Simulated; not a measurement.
The input, for the program:

```yaml
crystal:
  periodic: [false, false, false]
  atoms:
    - {symbol: Al, position_ang: [-0.015433, -0.009008, 1.590840]}
    - {symbol: N, position_ang: [-0.016266, -0.025151, -0.205513]}
    - {symbol: N, position_ang: [0.031698, 0.034159, -1.385327]}
basis:
  gaussian: {orbitals: def2-SVP}
magnetization: {spin_polarized: true, initial_magnetization: 3}
correlation: {method: ccsd_t, electrons: all, diis_vectors: 2}
scf: {lower_state_search: off}
```

```sh
$ dft run in.yaml --threads 1 --pin off --events-out ev --progress --plain --max-ram 2393MiB
```

Log:

```
these checks for a lower state are left out or cut short: stability, starts, cluster_reference, orbital_swaps, neighbouring_geometries, increment
440 factors; integrals over basis functions are off by at most 1.9e-3 eV
mean field evaluation 1: about -9532.6617 eV, gradient 2.3e1 eV
mean field evaluation 2: about -9532.7903 eV, gradient 2.3e1 eV
mean field evaluation 4: about -9537.9107 eV, gradient 5.5e0 eV
mean field evaluation 8: about -9539.4456 eV, gradient 8.3e-1 eV
mean field evaluation 16: about -9539.4969 eV, gradient 2.2e-4 eV
mean field -9539.49689783 eV, -350.5700448921 hartree, gradient 5.8e-6 eV, S^2 4.089628; 0 other end points of the search recorded, 0 dependent functions left out
reference -9539.49689783 eV, -350.5700448921 hartree; 15, 12 occupied and 31, 34 virtual orbitals, 440 factors
second order -8.68273222 eV of doubles, -0.00000000 eV of singles
cycle   1  -8.74076766 eV  change   -5.8e-2 eV  update   1.2e-1
cycle   2  -9.28775907 eV  change   -5.5e-1 eV  update   5.7e-2
cycle   3  -9.58384874 eV  change   -3.0e-1 eV  update   4.2e-2
cycle   4  -9.61451067 eV  change   -3.1e-2 eV  update   1.6e-2
cycle   5  -9.63329176 eV  change   -1.9e-2 eV  update   8.6e-3
cycle   6  -9.64474176 eV  change   -1.1e-2 eV  update   5.3e-3
cycle   7  -9.64871067 eV  change   -4.0e-3 eV  update   3.5e-3
cycle   8  -9.65191388 eV  change   -3.2e-3 eV  update   2.4e-3
cycle   9  -9.64898879 eV  change    2.9e-3 eV  update   1.2e-3
cycle  10  -9.64543313 eV  change    3.6e-3 eV  update   8.4e-4
cycle  11  -9.64377209 eV  change    1.7e-3 eV  update   4.1e-4
cycle  12  -9.64295438 eV  change    8.2e-4 eV  update   2.9e-4
cycle  13  -9.64197690 eV  change    9.8e-4 eV  update   2.1e-4
cycle  14  -9.64156322 eV  change    4.1e-4 eV  update   1.3e-4
cycle  15  -9.64156901 eV  change   -5.8e-6 eV  update   8.5e-5
cycle  16  -9.64154365 eV  change    2.5e-5 eV  update   5.3e-5
cycle  17  -9.64160452 eV  change   -6.1e-5 eV  update   3.2e-5
cycle  18  -9.64168505 eV  change   -8.1e-5 eV  update   1.9e-5
cycle  19  -9.64174978 eV  change   -6.5e-5 eV  update   1.0e-5
cycle  20  -9.64174751 eV  change    2.3e-6 eV  update   3.9e-6
perturbative correction -0.44297491 eV, -0.0162790277 hartree
Total energy: -9549.58162025 eV, -350.9406516052 hartree
Checks for a lower state left out: stability, starts, cluster_reference, orbital_swaps, neighbouring_geometries, increment
```

Ran on 1 thread of Arm Neoverse N1, shared host: 6 s wall, 0.29 GiB peak host memory.
